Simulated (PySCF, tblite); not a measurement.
# C4H10P+: deprotonation, part 2 of 3

tblite 0.8.0 and PySCF 2.14.0. Atoms count from 0.

### Step 10. Harmonic vibrations (C₄H₉P, C=P1(C)CC1): PBE0-D3(BJ)/def2-SVP

Job settings and geometry (Å):

```
{"job": {"xc": "PBE0", "basis": "def2-SVP", "d3": "d3bj", "grid": 2, "kind": "hessian"}, "charge": 0, "multiplicity": 1}
C     -0.794353     1.614440     0.487327
P     -0.106586     0.179842    -0.011181
C     -1.263585    -1.186999    -0.291853
C      1.417130    -0.217851    -0.960588
C      1.479570    -0.396425     0.573184
H     -0.158592     2.328020     1.014649
H     -1.612495     2.011854    -0.119456
H     -0.732791    -2.094879    -0.607684
H     -1.836617    -1.371782     0.626806
H     -1.962461    -0.889903    -1.088000
H      1.497454    -1.120692    -1.577012
H      1.972323     0.637469    -1.359285
H      1.550863    -1.418623     0.959861
H      2.095187     0.312479     1.137515
```

The log of the run:

```text
coarse grid: 11552 points
cycle   1  E = -498.4394724932  dE =  5.810e-01  |g| = 4.849e-01  |ddm| = 3.779e+00
cycle   2  E = -498.4046874003  dE =  3.479e-02  |g| = 5.842e-01  |ddm| = 1.760e+00
cycle   3  E = -498.5022469250  dE = -9.756e-02  |g| = 1.007e-01  |ddm| = 1.181e+00
cycle   4  E = -498.5050873444  dE = -2.840e-03  |g| = 2.287e-02  |ddm| = 1.657e-01
cycle   5  E = -498.5052157040  dE = -1.284e-04  |g| = 6.539e-03  |ddm| = 2.929e-02
cycle   6  E = -498.5052265994  dE = -1.090e-05  |g| = 1.823e-03  |ddm| = 9.533e-03
cycle   7  E = -498.5052275278  dE = -9.284e-07  |g| = 1.909e-04  |ddm| = 2.496e-03
final grid: 105112 points
cycle   8  E = -498.5667179048  dE = -2.093e-05  |g| = 7.923e-03  |ddm| = 2.573e-02
cycle   9  E = -498.5667143268  dE =  3.578e-06  |g| = 8.804e-03  |ddm| = 1.878e-02
cycle  10  E = -498.5667345292  dE = -2.020e-05  |g| = 3.845e-04  |ddm| = 1.017e-02
cycle  11  E = -498.5667345671  dE = -3.787e-08  |g| = 1.403e-04  |ddm| = 6.950e-04
cycle  12  E = -498.5667345721  dE = -5.058e-09  |g| = 3.432e-05  |ddm| = 1.892e-04
cycle  13  E = -498.5667345724  dE = -2.467e-10  |g| = 1.749e-05  |ddm| = 7.183e-05
cycle  14  E = -498.5667345725  dE = -9.095e-11  |g| = 2.713e-06  |ddm| = 2.778e-05
converged SCF energy = -498.5667345725

mode    cm-1
  1     140.8
  2     211.0
  3     219.8
  4     251.0
  5     280.9
  6     352.8
  7     460.1
  8     592.7
  9     646.5
 10     683.9
 11     744.2
 12     772.3
 13     783.9
 14     893.5
 15     917.4
 16     921.9
 17     979.9
 18    1022.3
 19    1045.3
 20    1089.3
 21    1174.5
 22    1299.8
 23    1349.3
 24    1389.7
 25    1413.8
 26    1421.9
 27    1437.5
 28    3072.4
 29    3131.0
 30    3139.2
 31    3171.4
 32    3182.8
 33    3201.7
 34    3228.8
 35    3238.9
 36    3286.6
ZPE 305.937  H(298)-E 327.182  G(298)-E 227.186 kJ/mol  S 335.39 J/(mol K)
```

Run time: 6.7 min. Hardware: 1 thread of Arm Neoverse N1, shared host; peak memory 1.7 GiB.

Zero-point energy 305.94 kJ/mol (xTB gave 297.60).

### Step 11. Single point (C4H9P, C=P1(C)CC1): wB97X-D3(BJ)/ma-def2-SVP

Geometry: PBE0-D3(BJ)/def2-SVP.

The job, as its differences from that of step 10:

```diff
@@ -1,2 +1,2 @@
-{"job": {"xc": "PBE0", "basis": "def2-SVP", "d3": "d3bj", "grid": 2, "kind": "hessian"}, "charge": 0, "multiplicity": 1}
+{"job": {"kind": "sp", "xc": "wB97X", "basis": "ma-def2-SVP", "d3": "d3bj", "grid": 2}, "charge": 0, "multiplicity": 1}
 C     -0.794353     1.614440     0.487327
```

The log of the run:

```text
coarse grid: 11552 points
cycle   1  E = -498.9000190130  dE =  8.343e-01  |g| = 3.613e-01  |ddm| = 3.901e+00
cycle   2  E = -498.9198002096  dE = -1.978e-02  |g| = 2.808e-01  |ddm| = 9.456e-01
cycle   3  E = -498.9410964486  dE = -2.130e-02  |g| = 4.310e-02  |ddm| = 3.787e-01
cycle   4  E = -498.9416834711  dE = -5.870e-04  |g| = 1.800e-02  |ddm| = 9.981e-02
cycle   5  E = -498.9417744495  dE = -9.098e-05  |g| = 2.729e-03  |ddm| = 3.221e-02
cycle   6  E = -498.9417786887  dE = -4.239e-06  |g| = 9.759e-04  |ddm| = 1.256e-02
final grid: 105112 points
cycle   7  E = -499.0009838240  dE = -1.376e-05  |g| = 2.267e-03  |ddm| = 2.966e-02
cycle   8  E = -499.0009846881  dE = -8.641e-07  |g| = 1.621e-03  |ddm| = 5.632e-03
cycle   9  E = -499.0009853368  dE = -6.487e-07  |g| = 1.433e-04  |ddm| = 2.147e-03
cycle  10  E = -499.0009853512  dE = -1.434e-08  |g| = 8.552e-05  |ddm| = 9.057e-04
cycle  11  E = -499.0009853542  dE = -3.064e-09  |g| = 2.403e-05  |ddm| = 2.647e-04
converged SCF energy = -499.0009853542
```

It took 9.6 s on 1 thread of Arm Neoverse N1, shared host; peak memory 0.59 GiB.

### Step 12. Single point (C₄H₁₀P+): wB97X-D3(BJ)/ma-def2-SVP in methanol

Geometry: PBE0-D3(BJ)/def2-SVP.

Job settings and geometry (Å):

```
{"job": {"kind": "sp", "xc": "wB97X", "basis": "ma-def2-SVP", "d3": "d3bj", "grid": 2, "solvent": "methanol"}, "charge": 1, "multiplicity": 1}
C     -0.824334     1.661756     0.268681
P     -0.143997     0.027934    -0.012612
C     -1.328272    -1.258685    -0.404426
C      1.519426    -0.109355    -0.660439
C      1.369730    -0.425270     0.828578
H     -1.528593     1.627867     1.113317
H     -0.005303     2.356118     0.503757
H     -1.347997     2.006132    -0.635391
H     -0.790444    -2.201812    -0.576152
H     -2.027751    -1.384155     0.435540
H     -1.886247    -0.985374    -1.312231
H      1.719663    -0.942194    -1.343533
H      2.024620     0.821602    -0.940353
H      1.474205    -1.469300     1.144111
H      1.775349     0.295012     1.547690
```

The log of the run:

```text
final grid: 110480 points
cycle   1  E = -499.5240670052  dE = -6.359e-04  |g| = 1.645e-02  |ddm| = 2.438e-01
cycle   2  E = -499.5241318666  dE = -6.486e-05  |g| = 8.506e-03  |ddm| = 7.896e-02
cycle   3  E = -499.5241531667  dE = -2.130e-05  |g| = 1.456e-03  |ddm| = 1.696e-02
cycle   4  E = -499.5241541415  dE = -9.748e-07  |g| = 6.256e-04  |ddm| = 9.303e-03
cycle   5  E = -499.5241542866  dE = -1.452e-07  |g| = 1.148e-04  |ddm| = 2.134e-03
cycle   6  E = -499.5241542949  dE = -8.226e-09  |g| = 2.721e-05  |ddm| = 4.831e-04
converged SCF energy = -499.5241542949
```

Run time: 11 s. Hardware: 1 thread of Arm Neoverse N1, shared host; peak memory 0.74 GiB.

### Step 13. Single point (C₄H₉P, C=P1(C)CC1): wB97X-D3(BJ)/ma-def2-SVP in methanol

Geometry: PBE0-D3(BJ)/def2-SVP.

Job settings and geometry (Å):

```
{"job": {"kind": "sp", "xc": "wB97X", "basis": "ma-def2-SVP", "d3": "d3bj", "grid": 2, "solvent": "methanol"}, "charge": 0, "multiplicity": 1}
C     -0.794353     1.614440     0.487327
P     -0.106586     0.179842    -0.011181
C     -1.263585    -1.186999    -0.291853
C      1.417130    -0.217851    -0.960588
C      1.479570    -0.396425     0.573184
H     -0.158592     2.328020     1.014649
H     -1.612495     2.011854    -0.119456
H     -0.732791    -2.094879    -0.607684
H     -1.836617    -1.371782     0.626806
H     -1.962461    -0.889903    -1.088000
H      1.497454    -1.120692    -1.577012
H      1.972323     0.637469    -1.359285
H      1.550863    -1.418623     0.959861
H      2.095187     0.312479     1.137515
```

The log of the run:

```text
final grid: 105112 points
cycle   1  E = -499.0108409137  dE = -1.331e-03  |g| = 2.197e-02  |ddm| = 2.726e-01
cycle   2  E = -499.0110535534  dE = -2.126e-04  |g| = 1.512e-02  |ddm| = 9.156e-02
cycle   3  E = -499.0111386915  dE = -8.514e-05  |g| = 4.967e-03  |ddm| = 3.142e-02
cycle   4  E = -499.0111676732  dE = -2.898e-05  |g| = 1.113e-03  |ddm| = 3.799e-02
cycle   5  E = -499.0111692874  dE = -1.614e-06  |g| = 5.487e-04  |ddm| = 8.214e-03
cycle   6  E = -499.0111695475  dE = -2.601e-07  |g| = 1.458e-04  |ddm| = 4.117e-03
cycle   7  E = -499.0111695762  dE = -2.870e-08  |g| = 4.404e-05  |ddm| = 1.764e-03
cycle   8  E = -499.0111695780  dE = -1.788e-09  |g| = 1.824e-05  |ddm| = 2.592e-04
converged SCF energy = -499.0111695780
```

It took 12 s on 1 thread of Arm Neoverse N1, shared host; peak memory 0.71 GiB.

### Step 14. Single point (C4H10P+): wB97X-D3(BJ)/ma-def2-SVP in chloroform

Geometry: PBE0-D3(BJ)/def2-SVP.

Job settings and geometry (Å):

```
{"job": {"kind": "sp", "xc": "wB97X", "basis": "ma-def2-SVP", "d3": "d3bj", "grid": 2, "solvent": "chloroform"}, "charge": 1, "multiplicity": 1}
C     -0.824334     1.661756     0.268681
P     -0.143997     0.027934    -0.012612
C     -1.328272    -1.258685    -0.404426
C      1.519426    -0.109355    -0.660439
C      1.369730    -0.425270     0.828578
H     -1.528593     1.627867     1.113317
H     -0.005303     2.356118     0.503757
H     -1.347997     2.006132    -0.635391
H     -0.790444    -2.201812    -0.576152
H     -2.027751    -1.384155     0.435540
H     -1.886247    -0.985374    -1.312231
H      1.719663    -0.942194    -1.343533
H      2.024620     0.821602    -0.940353
H      1.474205    -1.469300     1.144111
H      1.775349     0.295012     1.547690
```

The log of the run:

```text
final grid: 110480 points
cycle   1  E = -499.5074509718  dE = -3.377e-04  |g| = 1.254e-02  |ddm| = 1.781e-01
cycle   2  E = -499.5074856373  dE = -3.467e-05  |g| = 6.900e-03  |ddm| = 5.419e-02
cycle   3  E = -499.5074992678  dE = -1.363e-05  |g| = 9.977e-04  |ddm| = 1.277e-02
cycle   4  E = -499.5074996849  dE = -4.171e-07  |g| = 4.600e-04  |ddm| = 5.568e-03
cycle   5  E = -499.5074997605  dE = -7.557e-08  |g| = 7.378e-05  |ddm| = 1.504e-03
cycle   6  E = -499.5074997638  dE = -3.287e-09  |g| = 1.831e-05  |ddm| = 3.026e-04
converged SCF energy = -499.5074997638
```

Wall time 11 s (1 thread of Arm Neoverse N1, shared host); peak memory 0.75 GiB.

### Step 15. Single point (C₄H₉P, C=P1(C)CC1): wB97X-D3(BJ)/ma-def2-SVP in chloroform

Geometry: PBE0-D3(BJ)/def2-SVP.

Job settings and geometry (Å):

```
{"job": {"kind": "sp", "xc": "wB97X", "basis": "ma-def2-SVP", "d3": "d3bj", "grid": 2, "solvent": "chloroform"}, "charge": 0, "multiplicity": 1}
C     -0.794353     1.614440     0.487327
P     -0.106586     0.179842    -0.011181
C     -1.263585    -1.186999    -0.291853
C      1.417130    -0.217851    -0.960588
C      1.479570    -0.396425     0.573184
H     -0.158592     2.328020     1.014649
H     -1.612495     2.011854    -0.119456
H     -0.732791    -2.094879    -0.607684
H     -1.836617    -1.371782     0.626806
H     -1.962461    -0.889903    -1.088000
H      1.497454    -1.120692    -1.577012
H      1.972323     0.637469    -1.359285
H      1.550863    -1.418623     0.959861
H      2.095187     0.312479     1.137515
```

The log of the run:

```text
final grid: 105112 points
cycle   1  E = -499.0080847433  dE = -7.290e-04  |g| = 1.668e-02  |ddm| = 2.033e-01
cycle   2  E = -499.0081827385  dE = -9.800e-05  |g| = 1.214e-02  |ddm| = 6.051e-02
cycle   3  E = -499.0082319144  dE = -4.918e-05  |g| = 3.223e-03  |ddm| = 2.170e-02
cycle   4  E = -499.0082432691  dE = -1.135e-05  |g| = 8.137e-04  |ddm| = 2.157e-02
cycle   5  E = -499.0082440600  dE = -7.909e-07  |g| = 3.761e-04  |ddm| = 5.478e-03
cycle   6  E = -499.0082441736  dE = -1.136e-07  |g| = 1.026e-04  |ddm| = 2.588e-03
cycle   7  E = -499.0082441868  dE = -1.316e-08  |g| = 3.028e-05  |ddm| = 1.197e-03
cycle   8  E = -499.0082441876  dE = -7.797e-10  |g| = 1.229e-05  |ddm| = 1.703e-04
converged SCF energy = -499.0082441876
```

It took 12 s on 1 thread of Arm Neoverse N1, shared host; peak memory 0.71 GiB.

### Step 16. Geometry optimisation with GFN2-xTB

This step treats C₄H₉P, `CP1(C)=CC1`.

Job settings and geometry (Å):

```
{"job": {"kind": "relax", "xc": "GFN2-xTB", "basis": "xTB"}, "charge": 0, "multiplicity": 1}
C     -0.808100     1.655600     0.263400
P     -0.154700     0.036600    -0.035600
C     -1.310800    -1.266300    -0.401200
C      1.516900    -0.094700    -0.681000
C      1.366500    -0.429100     0.839900
H     -1.539600     1.626100     1.104500
H     -0.004900     2.361900     0.492800
H     -1.336500     2.015100    -0.630400
H     -0.781400    -2.208600    -0.577400
H     -2.037100    -1.386800     0.440800
H     -1.893200    -0.989300    -1.319100
H      2.016200     0.814900    -0.940500
H      1.463000    -1.467000     1.160700
H      1.782800     0.293100     1.538800
```

The log of the run:

```text
step      E/eV     max force
  0    -422.45188    4.013
  1    -422.71694    1.386
  2    -422.77318    0.998
  3    -422.83784    0.582
  4    -422.86218    0.482
  5    -422.87661    0.371
  6    -422.88576    0.265
  7    -422.89585    0.310
  8    -422.90774    0.364
  9    -422.92486    0.514
 10    -422.94763    0.551
 11    -422.97510    0.505
 12    -423.00564    0.637
 13    -423.03887    0.559
 14    -423.06532    0.516
 15    -423.08533    0.417
 16    -423.10029    0.250
 17    -423.10898    0.235
 18    -423.11402    0.269
 19    -423.11953    0.262
 20    -423.12573    0.176
 21    -423.13033    0.160
 22    -423.13320    0.180
 23    -423.13569    0.175
 24    -423.13887    0.145
 25    -423.14053    0.120
 26    -423.14263    0.118
 27    -423.14379    0.090
 28    -423.14479    0.077
 29    -423.14562    0.070
 30    -423.14637    0.073
 31    -423.14707    0.065
 32    -423.14796    0.106
 33    -423.14912    0.125
 34    -423.15038    0.090
 35    -423.15135    0.083
 36    -423.15200    0.064
 37    -423.15255    0.070
 38    -423.15320    0.081
 39    -423.15388    0.051
 40    -423.15447    0.058
 41    -423.15498    0.062
 42    -423.15550    0.060
 43    -423.15598    0.047
 44    -423.15634    0.041
 45    -423.15654    0.031
 46    -423.15668    0.026
 47    -423.15682    0.033
 48    -423.15701    0.035
 49    -423.15727    0.040
 50    -423.15756    0.036
 51    -423.15781    0.039
 52    -423.15804    0.046
 53    -423.15829    0.049
 54    -423.15857    0.039
 55    -423.15889    0.044
 56    -423.15924    0.042
 57    -423.15960    0.038
 58    -423.15998    0.048
 59    -423.16032    0.039
 60    -423.16050    0.023
 61    -423.16056    0.019
 62    -423.16059    0.014
 63    -423.16061    0.013
 64    -423.16063    0.012
 65    -423.16064    0.009
```

The steps of the relaxation: (not every step is listed)

```tsv
step	energy from step 0 (eV)	largest force (eV/Å)
0	0.0000	4.0130
1	-0.2651	1.3862
2	-0.3213	0.9985
3	-0.3860	0.5822
4	-0.4103	0.4817
5	-0.4247	0.3711
6	-0.4339	0.2650
7	-0.4440	0.3102
8	-0.4559	0.3645
13	-0.5870	0.5593
18	-0.6621	0.2694
23	-0.6838	0.1748
28	-0.6929	0.0772
33	-0.6972	0.1255
38	-0.7013	0.0808
43	-0.7041	0.0471
48	-0.7051	0.0354
53	-0.7064	0.0488
58	-0.7081	0.0482
60	-0.7086	0.0226
61	-0.7087	0.0190
62	-0.7087	0.0138
63	-0.7087	0.0129
64	-0.7088	0.0122
65	-0.7088	0.0090
```

Close pairs (by a distance rule), those that changed most:

```tsv
bond	before (Å)	after (Å)	change (Å)
C0–P1	1.771	1.878	+0.107
C3–C4	1.564	1.469	-0.095
P1–C4	1.816	1.885	+0.069
P1–C2	1.780	1.835	+0.056
C2–H10	1.122	1.089	-0.033
C2–H9	1.118	1.089	-0.029
C0–H5	1.115	1.089	-0.026
C3–H11	1.070	1.094	+0.025
```

The final coordinates are the input of the step that follows.

### Step 17. Vibrational analysis with GFN2-xTB

Job settings and geometry (Å):

```
{"job": {"kind": "ir", "xc": "GFN2-xTB", "basis": "xTB"}, "charge": 0, "multiplicity": 1}
C     -0.860656     1.597863     0.325927
P      0.001823     0.205918    -0.594018
C     -1.216069    -1.162277    -0.476544
C      1.692079    -0.412340    -0.621749
C      1.221753    -0.268849     0.762773
H     -1.249226     1.254942     1.283778
H     -0.142539     2.401007     0.481031
H     -1.677781     1.969767    -0.287913
H     -0.689546    -2.083178    -0.717264
H     -1.650072    -1.220130     0.520945
H     -2.011800    -1.004563    -1.203121
H      2.394992     0.365996    -0.933833
H      0.879498    -1.171925     1.260547
H      1.586579     0.489294     1.455178
```

The log of the run:

```text
mode    cm-1     km/mol
  1     120.3     16.05
  2     150.0      0.08
  3     191.1      1.54
  4     210.6      5.80
  5     247.7      0.75
  6     252.2      2.35
  7     496.5      6.69
  8     612.2      6.27
  9     709.7     64.27
 10     750.1     22.76
 11     774.7      8.17
 12     824.3     13.50
 13     830.9      9.62
 14     847.0     41.13
 15     879.1     28.91
 16     915.2     77.50
 17     961.9     40.64
 18     975.4      6.99
 19    1170.3     15.89
 20    1189.2     16.05
 21    1298.6      1.42
 22    1307.1      0.31
 23    1423.2      1.17
 24    1434.7      0.78
 25    1439.8      4.13
 26    1440.4      9.05
 27    1448.7      7.37
 28    2904.4    100.73
 29    2939.8     63.70
 30    2984.1      0.78
 31    2986.2      7.27
 32    2991.6     25.37
 33    3003.2      9.62
 34    3012.1     13.37
 35    3018.9      7.96
 36    3022.3      8.55
ZPE 297.653  H(298)-E 319.623  G(298)-E 217.385 kJ/mol  S 342.91 J/(mol K)
```

Which atoms move in the most intense modes:

```tsv
cm⁻¹	km/mol	atoms
710	64.3	P1 31 %, C3 26 %, C0 16 %
847	41.1	H11 25 %, H10 16 %, H8 12 %, H12 11 %
879	28.9	H13 25 %, H12 18 %, H11 15 %, H10 11 %
915	77.5	H8 19 %, H6 15 %, H9 12 %, P1 11 %
962	40.6	H11 39 %, H12 20 %, H13 14 %
2904	100.7	H11 83 %
2940	63.7	H13 83 %
2992	25.4	H12 76 %, H9 12 %
```

### Step 18. Geometry optimisation at PBE0-D3(BJ)/def2-SVP

This step treats C4H9P, `CP1(C)=CC1`.

The job, as its differences from that of step 17:

```diff
@@ -1,2 +1,2 @@
-{"job": {"kind": "ir", "xc": "GFN2-xTB", "basis": "xTB"}, "charge": 0, "multiplicity": 1}
+{"job": {"xc": "PBE0", "basis": "def2-SVP", "d3": "d3bj", "grid": 1, "kind": "geom"}, "charge": 0, "multiplicity": 1}
 C     -0.860656     1.597863     0.325927
```

The log of the run:

```text
step   0  E = -498.54161227  max force = 0.016584
step   1  E = -498.54599925  max force = 0.006539
step   2  E = -498.54867179  max force = 0.014608
step   3  E = -498.55177254  max force = 0.005563
step   4  E = -498.55283696  max force = 0.005898
step   5  E = -498.55239045  max force = 0.010467
step   6  E = -498.55292979  max force = 0.004306
step   7  E = -498.55305814  max force = 0.002110
step   8  E = -498.55299823  max force = 0.003092
step   9  E = -498.55311190  max force = 0.000617
step  10  E = -498.55312453  max force = 0.000739
step  11  E = -498.55313476  max force = 0.000536
step  12  E = -498.55313598  max force = 0.000225
optimisation converged
```

It took 1.7 min on 1 thread of Arm Neoverse N1, shared host; peak memory 0.51 GiB.

Relaxation path: (the energy doesn't fall at every step)

```tsv
step	energy from step 0 (eV)	largest force component (eV/Å)
0	0.0000	0.8528
1	-0.1194	0.3362
2	-0.1921	0.7512
3	-0.2765	0.2861
4	-0.3054	0.3033
5	-0.2933	0.5382
6	-0.3080	0.2214
7	-0.3115	0.1085
8	-0.3098	0.1590
9	-0.3129	0.0317
10	-0.3133	0.0380
11	-0.3135	0.0276
12	-0.3136	0.0116
```

Close pairs (by a distance rule), those that changed most:

```tsv
bond	before (Å)	after (Å)	change (Å)
P1–C3	1.800	1.687	-0.113
P1–C4	1.885	1.799	-0.086
C0–P1	1.878	1.832	-0.047
C3–C4	1.469	1.513	+0.044
C4–H13	1.090	1.110	+0.021
P1–C2	1.835	1.818	-0.018
C4–H12	1.086	1.104	+0.017
C0–H7	1.088	1.101	+0.013
```

The final coordinates are the input of the step that follows.

```tsv
at the end point	value
point group (found at 0.08 Å tolerance)	C1
rotational constants (GHz, main isotopes)	5.272, 3.821, 2.761
dipole moment (D)	3.57
```

### Step 19. Harmonic vibrations (C4H9P, CP1(C)=CC1): PBE0-D3(BJ)/def2-SVP

Job settings and geometry (Å):

```
{"job": {"xc": "PBE0", "basis": "def2-SVP", "d3": "d3bj", "grid": 2, "kind": "hessian"}, "charge": 0, "multiplicity": 1}
C     -0.823189     1.550506     0.585565
P     -0.039356     0.065562    -0.146013
C     -1.402121    -1.046637    -0.604368
C      1.528181    -0.148656    -0.731090
C      1.434823    -0.447993     0.748953
H     -1.494317     1.286692     1.417737
H     -0.026062     2.210465     0.954746
H     -1.401433     2.091939    -0.178605
H     -0.963727    -2.003789    -0.914341
H     -2.090384    -1.197840     0.240245
H     -1.961421    -0.620624    -1.452004
H      2.199520     0.553828    -1.226410
H      1.516788    -1.497139     1.081374
H      1.786876     0.251947     1.535683
```

The log of the run:

```text
coarse grid: 11552 points
cycle   1  E = -498.4171072108  dE =  5.769e-01  |g| = 5.046e-01  |ddm| = 3.713e+00
cycle   2  E = -498.3230216207  dE =  9.409e-02  |g| = 7.493e-01  |ddm| = 2.301e+00
cycle   3  E = -498.4878376950  dE = -1.648e-01  |g| = 1.257e-01  |ddm| = 1.677e+00
cycle   4  E = -498.4921617704  dE = -4.324e-03  |g| = 2.179e-02  |ddm| = 1.779e-01
cycle   5  E = -498.4922930042  dE = -1.312e-04  |g| = 2.294e-03  |ddm| = 2.884e-02
cycle   6  E = -498.4922943519  dE = -1.348e-06  |g| = 8.255e-04  |ddm| = 4.673e-03
final grid: 105112 points
cycle   7  E = -498.5531239424  dE = -1.844e-05  |g| = 8.106e-03  |ddm| = 2.369e-02
cycle   8  E = -498.5531164536  dE =  7.489e-06  |g| = 9.630e-03  |ddm| = 2.116e-02
cycle   9  E = -498.5531407585  dE = -2.430e-05  |g| = 1.479e-03  |ddm| = 1.374e-02
cycle  10  E = -498.5531413938  dE = -6.353e-07  |g| = 8.490e-05  |ddm| = 2.226e-03
cycle  11  E = -498.5531413953  dE = -1.485e-09  |g| = 4.494e-05  |ddm| = 1.480e-04
cycle  12  E = -498.5531413958  dE = -5.033e-10  |g| = 1.485e-05  |ddm| = 7.219e-05
cycle  13  E = -498.5531413959  dE = -6.469e-11  |g| = 2.164e-06  |ddm| = 2.245e-05
converged SCF energy = -498.5531413959

mode    cm-1
  1     125.5
  2     177.9
  3     192.6
  4     232.7
  5     245.1
  6     274.1
  7     442.2
  8     575.6
  9     704.1
 10     747.3
 11     803.9
 12     834.7
 13     852.1
 14     897.0
 15     902.6
 16     940.0
 17     964.4
 18    1043.8
 19    1099.0
 20    1170.5
 21    1284.9
 22    1295.3
 23    1419.8
 24    1422.7
 25    1434.5
 26    1437.6
 27    1472.6
 28    2981.7
 29    3056.3
 30    3062.0
 31    3073.7
 32    3162.0
 33    3169.1
 34    3187.6
 35    3203.5
 36    3251.7
ZPE 305.886  H(298)-E 327.621  G(298)-E 226.030 kJ/mol  S 340.74 J/(mol K)
```

It took 7 min on 1 thread of Arm Neoverse N1, shared host; peak memory 1.7 GiB.

Zero-point energy 305.89 kJ/mol (xTB gave 297.65).

(Part 2 of 3 ends here.)
